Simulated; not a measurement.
# Molecular dynamics of BFH$_{3}$N

Input file:

```yaml
crystal:
  periodic: [false, false, false]
  atoms:
    - { symbol: B, position_ang: [-0.029076, -0.00785, 0.088429] }
    - { symbol: "N", position_ang: [-0.005702, -0.000705, 1.474698] }
    - { symbol: H, position_ang: [-0.832759, -0.100053, 2.025702] }
    - { symbol: H, position_ang: [0.84277, 0.104567, 1.996172] }
    - { symbol: F, position_ang: [1.157942, 0.134951, -0.591343] }
    - { symbol: H, position_ang: [-1.020574, -0.13091, -0.538659] }
basis:
  gaussian: { orbitals: "6-31G" }
hamiltonian:
  xc: { name: BHLYP }
  dispersion: d4
md:
  timestep: 0.5
  n_steps: 250
  ensemble: nvt_langevin
  temperature: 300.0
  initial_velocities: maxwell_boltzmann
  seed: 492626
  friction: 0.02
```

Run as:

```bash
$ dft run input.yaml --threads 1 --pin off --max-ram 2048MiB --backend cpu --events-out ev --progress --plain --runs-dir out
```

It starts from a relaxed structure.

Output, in part (step lines, the closing report, with atoms numbered from 0):

```
md step     0: t =     0.00 fs  T =   250.0 K  F+E_penalty+E_count = -4931.32238853 eV  E_kin = 0.193890 eV  (20 SCF iters)
[... lines left out ...]
Total energy: -4931.12148799 eV, -181.2153722494 hartree
Atom 0 at    -0.098774     0.165649     0.101208 Å, force    -2.117315    -0.281065    -1.900865 eV/Å
Atom 1 at    -0.151562    -0.282845     1.408833 Å, force     1.522842    -0.073568     0.363186 eV/Å
Atom 2 at    -0.977305    -0.402232     1.929695 Å, force    -0.969086     0.024875     0.046593 eV/Å
Atom 3 at     0.654759    -0.554692     1.957260 Å, force    -0.105049     0.289702    -0.481830 eV/Å
Atom 4 at     1.046220     0.304700    -0.640255 Å, force     0.392541     0.018414     0.593607 eV/Å
Atom 5 at    -1.139459     0.323398    -0.613682 Å, force     1.276067     0.021642     1.379309 eV/Å
Dipole moment:    -0.210726    -0.164153     0.604373 e Å
```

The steps, from the saved trajectory:

```tsv
time (fs)	T (K)	potential energy less start (eV)
0	250	0.000
4	161	0.030
8	159	0.046
12	206	0.058
16	202	0.088
20	156	0.084
24	134	0.114
28	211	0.126
32	293	0.116
36	374	0.127
40	326	0.190
44	412	0.103
48	331	0.152
52	278	0.248
56	507	0.161
60	285	0.296
64	193	0.311
68	420	0.145
72	306	0.175
76	116	0.288
80	343	0.114
84	267	0.138
88	247	0.191
92	342	0.127
96	165	0.272
100	235	0.216
104	416	0.086
108	335	0.194
112	228	0.253
116	313	0.176
120	276	0.131
124	292	0.156
```

The run went to its last step. A run of 0.12 ps of so small a system gives no equilibrium averages. Limits of this set-up: no polarisation functions.

The same pairs are bonded in the first frame and the last. Pairs count as bonded within 1.25 times the sum of covalent radii (0.12 Å more for H–H).

Last frame:

```xyz
6
Properties=species:S:1:pos:R:3
B -0.099 0.166 0.101
N -0.152 -0.283 1.409
H -0.977 -0.402 1.930
H 0.655 -0.555 1.957
F 1.046 0.305 -0.640
H -1.139 0.323 -0.614
```

Run time: 3.2 min on 1 thread of Arm Neoverse V1, on a shared host, peak memory 0.079 GiB.
